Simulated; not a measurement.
## football cage [(HSn)11(YSn)O14(OH)6]2+, five-coordinate site: computed trends

7 gas-phase species were relaxed and their properties computed with PBE0-D3(BJ)/def2-SVP // PBE-D3(BJ)/def2-SVP. The level after // gave the geometry.

Orbital energies are measured against the vacuum level. In the def2 sets, heavy atoms carry core potentials.

A: football cage [(HSn)11(Sn)O14(OH)6]2+, five-coordinate site, radical (49 atoms, charge 2, multiplicity 2)
B: football cage [(HSn)11(ethylSn)O14(OH)6]2+, five-coordinate site (56 atoms, charge 2, multiplicity 1)
C: football cage [(HSn)11(phenylSn)O14(OH)6]2+, five-coordinate site (60 atoms, charge 2, multiplicity 1)
D: football cage [(HSn)11(2,2,2-trifluoroethylSn)O14(OH)6]2+, five-coordinate site (56 atoms, charge 2, multiplicity 1)
E: football cage [(HSn)11(cyclopentylSn)O14(OH)6]2+, five-coordinate site (63 atoms, charge 2, multiplicity 1)
F: football cage [(HSn)11(but-3-enylSn)O14(OH)6]2+, five-coordinate site (60 atoms, charge 2, multiplicity 1)
G: football cage [(HSn)11(methylSn)O14(OH)6]2+, five-coordinate site (53 atoms, charge 2, multiplicity 1)

```csv
species,HOMO (eV),LUMO (eV),HOMO–LUMO gap (eV)
A,–,–,–
B,-13.15,-7.40,5.75
C,-11.78,-7.34,4.44
D,-13.48,-7.54,5.94
E,-12.86,-7.34,5.52
F,-11.38,-7.38,4.00
G,-13.42,-7.43,5.98
```

The HOMO runs from -13.48 eV (D) to -11.38 eV (F), a spread of 2.10 eV. The LUMO runs from -7.54 eV (D) to -7.34 eV (E), a spread of 0.20 eV. The HOMO–LUMO gap runs from 4.00 eV (F) to 5.98 eV (G), a spread of 1.98 eV.

PBE-D3(BJ)/def2-SVP minus the first level at the same geometries, species by species (eV):

```tsv
species	HOMO–LUMO gap	vertical electron affinity (Delta-SCF)
A	–	–
B	-2.07	0.36
C	-1.76	–
D	-2.15	0.35
E	-2.01	–
F	-1.84	0.36
G	-2.17	0.36
```

The mean shift of the HOMO–LUMO gap is -2.00 eV. The mean shift of the vertical electron affinity (Delta-SCF) is 0.36 eV.

Derived quantity: electronic energy of homolysis of the metal–ligand bond (relaxed doublet parts, no counterpoise, zero-point or spin–orbit term), in kcal/mol. Level 1: PBE0-D3(BJ)/def2-SVP // PBE-D3(BJ)/def2-SVP. Level 2: PBE-D3(BJ)/def2-SVP.

```tsv
case	level 1	level 2
cyclopentyl	70.5	68.3
ethyl	73.3	71.0
2,2,2-trifluoroethyl	73.7	71.7
but-3-enyl	74.4	72.2
methyl	76.2	73.8
phenyl	86.6	82.8
```

At level 1 the values run from 70.5 to 86.6 kcal/mol. Level 2 differs from level 1 by 2.5 kcal/mol on average, and both put the cases in the same order. In def2-SVP the basis set superposition error makes bonds too strong.

Limits: lone species in the gas phase, one start for each with no search for lower structures at the DFT level, no frequency check at the DFT level, no zero-point, thermal or spin–orbit terms unless named.

Codes: unnamed code.
